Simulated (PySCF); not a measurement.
**Two attempts at Na2H2 ((NaH)2 ring)**

Aim: energy and one-electron properties of Na2H2 ((NaH)2 ring) at HF/aug-pc-2 (sfX2C, density fitting with def2-universal-jkfit, SS(V)PE dimethylsulfoxide).

The results are computed with PySCF 2.14.0.

**1. The system as given**

Na2H2: 4 atoms, total charge 0, spin state singlet. Geometry: a GFN2-xTB relaxation, a rough one for these elements and not checked as a minimum.

Bond lengths: Na1–H2 1.904 Å, H2–Na3 1.920 Å, Na1–H4 1.908 Å, Na3–H4 1.900 Å. Angles: Na1–H2–Na3 88.8°, Na1–H4–Na3 89.3°, H2–Na1–H4 91.1°, H2–Na3–H4 90.8°.

**2. First attempt**

Input file input.py:

```python
# (NaH)2 ring
import numpy
from pyscf import gto, scf, lo, solvent

mol = gto.M(
    atom='''
Na   1.038550   0.596610  -0.593610
H   -0.598950   1.214560   0.157280
Na  -1.036820  -0.602620   0.597030
H    0.597210  -1.208550  -0.160710
''',
    spin=0,
    unit='bohr',
    basis='aug-pc-2',
    verbose=4,
    max_memory=1860,
)

mf = scf.RHF(mol)
mf = mf.sfx2c1e()
mf = mf.density_fit(auxbasis='def2-universal-jkfit')
mf = mf.PCM()
mf.with_solvent.method = 'SS(V)PE'
mf.with_solvent.eps = 46.826  # dimethylsulfoxide
mf.max_cycle = 74
mf.kernel()

energy = mf.e_tot
print(f'total energy: {energy:.8f} hartree')
mf.analyze()
quad = mf.quad_moment()
occ = mf.mo_coeff[:, mf.mo_occ > 0]
iaos = lo.vec_lowdin(lo.iao.iao(mol, occ), mf.get_ovlp())
c = iaos.T @ mf.get_ovlp() @ occ
pop_iao, q_iao = scf.hf.mulliken_pop(lo.iao.reference_mol(mol), (c * mf.mo_occ[mf.mo_occ > 0]) @ c.T, numpy.eye(c.shape[0]), verbose=0)
print('IAO charges', numpy.round(q_iao, 4))
```

On the command line:

```bash
$ OMP_NUM_THREADS=1 python input.py
```

Standard output:

```text
PySCF version 2.14.0

[INPUT] num. atoms = 4
[INPUT] num. electrons = 24
[INPUT] charge = 0
[INPUT] spin (= nelec alpha-beta = 2S) = 0
[INPUT] symmetry False subgroup None
[INPUT] Mole.unit = bohr
[INPUT] Symbol           X                Y                Z      unit          X                Y                Z       unit  Magmom
[INPUT]  1 Na     0.549576992401   0.315712415807  -0.314124884174 AA    1.038550000000   0.596610000000  -0.593610000000 Bohr   0.0
[INPUT]  2 H     -0.316950690481   0.642717473295   0.083228991733 AA   -0.598950000000   1.214560000000   0.157280000000 Bohr   0.0
[INPUT]  3 Na    -0.548661515826  -0.318892770845   0.315934670236 AA   -1.036820000000  -0.602620000000   0.597030000000 Bohr   0.0
[INPUT]  4 H      0.316029922134  -0.639537118257  -0.085044069567 AA    0.597210000000  -1.208550000000  -0.160710000000 Bohr   0.0

nuclear repulsion = 68.6357015242209
number of shells = 12
number of NR pGTOs = 160
number of NR cGTOs = 102
basis = aug-pc-2
ecp = {}

******** <class 'pyscf.solvent._attach_solvent.PCMDFsfX2C1eRHF'> ********
method = PCMDFsfX2C1eRHF
initial guess = minao
damping factor = 0
level_shift factor = 0
DIIS = <class 'pyscf.scf.diis.CDIIS'>
diis_start_cycle = 1
diis_space = 8
diis_damp = 0
SCF conv_tol = 1e-09
SCF conv_tol_grad = None
SCF max_cycles = 74
direct_scf = False

[... 24 lines left out ...]
Solvent Energy = -0.0118923784086437
[... 30 lines left out ...]
total energy: -324.02896773 hartree
[... 11 lines left out ...]
MO #3   energy= -3.04530324412767  occ= 2
[... 8 lines left out ...]
MO #12  energy= -0.269597772781839 occ= 2
[... 8 lines left out ...]
MO #21  energy= 0.058765512260698  occ= 0
[... 8 lines left out ...]
MO #30  energy= 0.129601649571628  occ= 0
[... 8 lines left out ...]
MO #39  energy= 0.215445598388968  occ= 0
[... 8 lines left out ...]
MO #48  energy= 0.358638830219382  occ= 0
[... 8 lines left out ...]
MO #57  energy= 0.485136864163204  occ= 0
[... 8 lines left out ...]
MO #66  energy= 0.715155819412241  occ= 0
[... 8 lines left out ...]
MO #75  energy= 1.1395536682675    occ= 0
[... 8 lines left out ...]
MO #84  energy= 2.36768376882089   occ= 0
[... 8 lines left out ...]
MO #93  energy= 4.24077455682187   occ= 0
[... 8 lines left out ...]
MO #102 energy= 5.70947952234294   occ= 0
[... 73 lines left out ...]
pop of  2 Na 3dz^2        0.00049
pop of  2 Na 3dxz         0.00032
pop of  2 Na 3dx2-y2      0.00243
pop of  2 Na 4dxy         0.00165
pop of  2 Na 4dyz         0.00030
pop of  2 Na 4dz^2        0.00043
pop of  2 Na 4dxz         0.00035
pop of  2 Na 4dx2-y2      0.00096
pop of  3 H 1s            1.48014
pop of  3 H 2s            0.01089
pop of  3 H 3s            0.01755
pop of  3 H 4s            0.00253
pop of  3 H 2px           0.00268
pop of  3 H 2py           0.00977
pop of  3 H 2pz           0.00045
pop of  3 H 3px           0.00542
pop of  3 H 3py           0.02132
pop of  3 H 3pz           0.00044
pop of  3 H 4px           0.00168
pop of  3 H 4py           0.00621
pop of  3 H 4pz           0.00016
pop of  3 H 3dxy          0.00032
pop of  3 H 3dyz          0.00013
pop of  3 H 3dz^2         0.00022
pop of  3 H 3dxz          0.00015
pop of  3 H 3dx2-y2       0.00025
pop of  3 H 4dxy          0.00212
pop of  3 H 4dyz          0.00028
pop of  3 H 4dz^2         0.00057
pop of  3 H 4dxz          0.00014
pop of  3 H 4dx2-y2       0.00113
 ** Mulliken atomic charges  **
charge of    0Na =      0.56983
charge of    1H =     -0.57577
charge of    2Na =      0.57050
charge of    3H =     -0.56456
Dipole moment(X, Y, Z, Debye): -0.01138,  0.03069,  0.02579
Traceless quadrupole moment (Debye*A):

IAO charges [ 0.6784 -0.6827  0.6788 -0.6745]
```

Wall time 6.6 s (1 thread of Intel Xeon Platinum 8488C (Sapphire Rapids), shared host); peak memory 0.18 GiB.

**3. Diagnosis**

It ran to the end. The result can't be trusted all the same.

The fault: numbers in ångström are read as bohr, which shrinks the molecule to 0.53 of its size. As the program read them, the closest atoms are 1.01 Å apart, against 1.90 Å in the sound input.

**4. Try two**

Input file input.py:

```python
import numpy
from pyscf import gto, scf, lo, solvent

system = gto.M(
    atom='''
Na       1.038550       0.596610      -0.593610
H       -0.598950       1.214560       0.157280
Na      -1.036820      -0.602620       0.597030
H        0.597210      -1.208550      -0.160710
''',
    basis='aug-pc-2',
    max_memory=1860,
    charge=0,
    spin=0,
    verbose=4,
)

mf = system.RHF()
mf = mf.x2c()
mf = mf.density_fit(auxbasis='def2-universal-jkfit')
mf = mf.PCM()
mf.with_solvent.method = 'SS(V)PE'
mf.with_solvent.eps = 46.826  # dimethylsulfoxide
mf.kernel()

energy = mf.e_tot
print(f'total energy: {energy:.8f} hartree')
dip = mf.dip_moment()
pop, q = mf.mulliken_pop()
quad = mf.quad_moment()
occ = mf.mo_coeff[:, mf.mo_occ > 0]
iaos = lo.vec_lowdin(lo.iao.iao(system, occ), mf.get_ovlp())
c = iaos.T @ mf.get_ovlp() @ occ
pop_iao, q_iao = scf.hf.mulliken_pop(lo.iao.reference_mol(system), (c * mf.mo_occ[mf.mo_occ > 0]) @ c.T, numpy.eye(c.shape[0]), verbose=0)
print('IAO charges', numpy.round(q_iao, 4))
```

On the command line:

```bash
$ OMP_NUM_THREADS=1 python input.py
```

Standard output:

```text
PySCF version 2.14.0

[INPUT] num. atoms = 4
[INPUT] num. electrons = 24
[INPUT] charge = 0
[INPUT] spin (= nelec alpha-beta = 2S) = 0
[INPUT] symmetry False subgroup None
[INPUT] Mole.unit = angstrom
[INPUT] Symbol           X                Y                Z      unit          X                Y                Z       unit  Magmom
[INPUT]  1 Na     1.038550000000   0.596610000000  -0.593610000000 AA    1.962575066667   1.127429503177  -1.121760324803 Bohr   0.0
[INPUT]  2 H     -0.598950000000   1.214560000000   0.157280000000 AA   -1.131851462308   2.295185761852   0.297216124872 Bohr   0.0
[INPUT]  3 Na    -1.036820000000  -0.602620000000   0.597030000000 AA   -1.959305840472  -1.138786757185   1.128223188149 Bohr   0.0
[INPUT]  4 H      0.597210000000  -1.208550000000  -0.160710000000 AA    1.128563338852  -2.283828507843  -0.303697885479 Bohr   0.0

nuclear repulsion = 36.3204491021248
number of shells = 12
number of NR pGTOs = 160
number of NR cGTOs = 102
basis = aug-pc-2
ecp = {}

******** <class 'pyscf.solvent._attach_solvent.PCMDFsfX2C1eRHF'> ********
method = PCMDFsfX2C1eRHF
initial guess = minao
damping factor = 0
level_shift factor = 0
DIIS = <class 'pyscf.scf.diis.CDIIS'>
diis_start_cycle = 1
diis_space = 8
diis_damp = 0
SCF conv_tol = 1e-09
SCF conv_tol_grad = None
SCF max_cycles = 50
direct_scf = False

[... 5 lines left out ...]
WARN: PCM is an experimental feature. It is still in testing.
[... 10 lines left out ...]
Solvent Energy = -0.000566996944658539
[... 3 lines left out ...]
Solvent Energy = -0.0203410918862997
[... 3 lines left out ...]
Solvent Energy = -0.0240025646195368
[... 3 lines left out ...]
Solvent Energy = -0.0259041537519072
[... 3 lines left out ...]
Solvent Energy = -0.0267159139378626
[... 3 lines left out ...]
Solvent Energy = -0.0268190962831845
[... 3 lines left out ...]
Solvent Energy = -0.02683685533536
[... 3 lines left out ...]
Solvent Energy = -0.0268377522669532
[... 3 lines left out ...]
Solvent Energy = -0.0268378433103937
[... 3 lines left out ...]
Solvent Energy = -0.0268378385827284
[... 1 line left out ...]
converged SCF energy = -325.228147835023
total energy: -325.22814784 hartree
Dipole moment(X, Y, Z, Debye):  0.01611, -0.04835,  0.02679
[... 71 lines left out ...]
pop of  2 Na 3dyz         0.00285
pop of  2 Na 3dz^2        0.00226
pop of  2 Na 3dxz         0.00409
pop of  2 Na 3dx2-y2      0.01286
pop of  2 Na 4dxy        -0.00038
pop of  2 Na 4dyz        -0.00045
pop of  2 Na 4dz^2       -0.00195
pop of  2 Na 4dxz        -0.00203
pop of  2 Na 4dx2-y2     -0.00159
pop of  3 H 1s            0.35958
pop of  3 H 2s            0.70853
pop of  3 H 3s            0.89115
pop of  3 H 4s            0.12484
pop of  3 H 2px           0.00002
pop of  3 H 2py           0.00004
pop of  3 H 2pz           0.00001
pop of  3 H 3px           0.00008
pop of  3 H 3py           0.00029
pop of  3 H 3pz           0.00004
pop of  3 H 4px           0.00094
pop of  3 H 4py          -0.01606
pop of  3 H 4pz           0.00276
pop of  3 H 3dxy         -0.00000
pop of  3 H 3dyz         -0.00000
pop of  3 H 3dz^2        -0.00000
pop of  3 H 3dxz         -0.00001
pop of  3 H 3dx2-y2      -0.00001
pop of  3 H 4dxy         -0.00447
pop of  3 H 4dyz          0.00027
pop of  3 H 4dz^2        -0.00151
pop of  3 H 4dxz          0.00026
pop of  3 H 4dx2-y2      -0.00281
 ** Mulliken atomic charges  **
charge of    0Na =      1.06698
charge of    1H =     -1.06550
charge of    2Na =      1.06244
charge of    3H =     -1.06392
Traceless quadrupole moment (Debye*A):

IAO charges [ 0.7314 -0.7323  0.7323 -0.7314]
```

Run time: 6 s. Hardware: 1 thread of Intel Xeon Platinum 8488C (Sapphire Rapids), shared host; peak memory 0.21 GiB.

Atomic charges (e):

```tsv
atom	Mulliken	IAO
Na1	+1.067	+0.731
H2	-1.065	-0.732
Na3	+1.062	+0.732
H4	-1.064	-0.731
```

**5. What came out**

At HF/aug-pc-2 (sfX2C, density fitting with def2-universal-jkfit, SS(V)PE dimethylsulfoxide):

```
                  quantity          value
              total energy  -325.22815 Eh
             dipole moment         0.06 D
               HOMO energy       -8.59 eV
               LUMO energy        0.38 eV
             HOMO–LUMO gap        8.98 eV
solvent term in the energy   -70.5 kJ/mol
```

In words: The first attempt's energy was +32.631 eV off this one. 
